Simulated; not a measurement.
**What a trial cell of LiMg₂ relaxes into**

These are results of DFT PBE, scalar-relativistic, plane waves, PAW, not measurements.

The start puts LiMg₂ on the cubic Laves (C15) structure type (Fd-3m, No. 227), with Li in place of Mg, Mg in place of Cu, at a guessed volume.

Input of the last, converged step (default PAW datasets):

```yaml
crystal:
  lattice:
    - [0.0, 4.1848978495, 4.1848978495]
    - [4.1848978495, 0.0, 4.1848978495]
    - [4.1848978495, 4.1848978495, 0.0]
  atoms:
    - { symbol: Li, position: [0.5, 0.5, 0.5] }
    - { symbol: Li, position: [0.75, 0.75, 0.75] }
    - { symbol: Mg, position: [0.125, 0.125, 0.125] }
    - { symbol: Mg, position: [0.625, 0.125, 0.125] }
    - { symbol: Mg, position: [0.125, 0.125, 0.625] }
    - { symbol: Mg, position: [0.125, 0.625, 0.125] }
basis:
  ecutwfc: 420
kpoints:
  mp_grid: { grid: [8, 8, 8] }
hamiltonian:
  xc: pbe
scf:
  occupations: { method: gaussian, width: 0.1 }
output:
  forces: true
  stress: true
  eigenvalues: true
relax:
  adjacent_minimum: "off"
  f_tol: 0.01
  max_steps: 80
  cell: { stress_tol: 0.05 }
```

Launched as:

```bash
dft run input.yaml --threads 1 --pin off --max-ram 2560MiB --backend cpu --events-out ev --progress --plain --runs-dir out
```

The run took 9.9 s on 1 thread of Intel(R) Xeon(R) Platinum 8488C (Sapphire Rapids), on a shared host, peak memory 0.46 GiB.

End of the output:

```
SCF converged after 4 iterations
Free energy (F): -8104.165880 eV
Harris-Foulkes:  -8104.165880 eV  (|F-HF|=1.67e-10)
Internal energy: -8104.147352 eV  (E = F + TS)
E sigma→0 (E₀):  -8104.156616 eV
Entropy (-TS):   -0.018528 eV (-3.088 meV/atom)
Fermi energy:    3.350828 eV
--- Per-component energies (eV) ---
  E_band       = -1682.520045
  E_kinetic    = 339.933478
  E_local      = -7588.803750  (includes V_loc(G=0)·N_el)
  E_nonlocal   = 316.490449
  E_hartree    = 2779.277721
  E_xc         = -132.859021
  E_vxc        = -171.322252  (∫ρ·V_xc dr)
  E_paw        = -1211.569801  (= ΣΔE_a)
  E_vpaw       = -137.373255  (= ΣTr[D̂ρ^β])
  E_aug_tail   = 0.000001  (compensation charges beyond the density's cutoff)
  E_ewald      = -2606.616429
  E_smearing   = -0.018528  (= −TS)
  E_closure    = 0.000000  (closes the sum)
  Σ components = -8104.165880   (vs F -8104.165880, Δ=0.00e0)
--- Forces (eV/Å), atoms counted from 1 ---
  atom   1  Li     0.00000000     0.00000000     0.00000000
  atom   2  Li     0.00000000     0.00000000     0.00000000
  atom   3  Mg     0.00000000     0.00000000     0.00000000
  atom   4  Mg     0.00000000     0.00000000     0.00000000
  atom   5  Mg     0.00000000     0.00000000     0.00000000
  atom   6  Mg     0.00000000     0.00000000     0.00000000
  max |Σ_I F_I| component: 5.78e-19 eV/Å
--- Stress (GPa, compression-positive) ---
        0.043416       0.000000       0.000000
        0.000000       0.043416       0.000000
        0.000000       0.000000       0.043416
  P = ⅓ Tr σ = 0.0434 GPa (0.434 kbar)
--- Relaxed structure (1 steps of the walk, 1 accepted, 1 SCFs on fresh bases) ---
  F+E_penalty+E_count = -8104.16588049 eV   max|allowed force component| = 7.710e-19 eV/Å   (the final SCF, on the basis selected at the relaxed cell)
  cell:  # Å, volume = 146.5833 Å³
    - [0.0, 4.184898, 4.184898]
    - [4.184898, 0.0, 4.184898]
    - [4.184898, 4.184898, 0.0]
  atoms:
    - { symbol: Li, position: [0.5, 0.5, 0.5] }
    - { symbol: Li, position: [0.75, 0.75, 0.75] }
    - { symbol: Mg, position: [0.125, 0.125, 0.125] }
    - { symbol: Mg, position: [0.625, 0.125, 0.125] }
    - { symbol: Mg, position: [0.125, 0.125, 0.625] }
    - { symbol: Mg, position: [0.125, 0.625, 0.125] }
```

Total energies depend on the potentials used, so only differences within one code and one set of settings carry meaning.

The result has space group Fd-3m (No. 227). Li has 12 Mg at 3.47 Å and 4 Li at 3.62 Å; Mg is coordinated by 6 Mg at 2.96 Å and 6 Li at 3.47 Å.

Against the elements it lies at 0.07 eV/atom. Energies over the elements count from the elements' standard structures at the same level, with no empirical corrections.

The k mesh leaves about 4 meV/atom of noise in metals.

Symmetry constrained the relaxation, so the result can be a saddle point.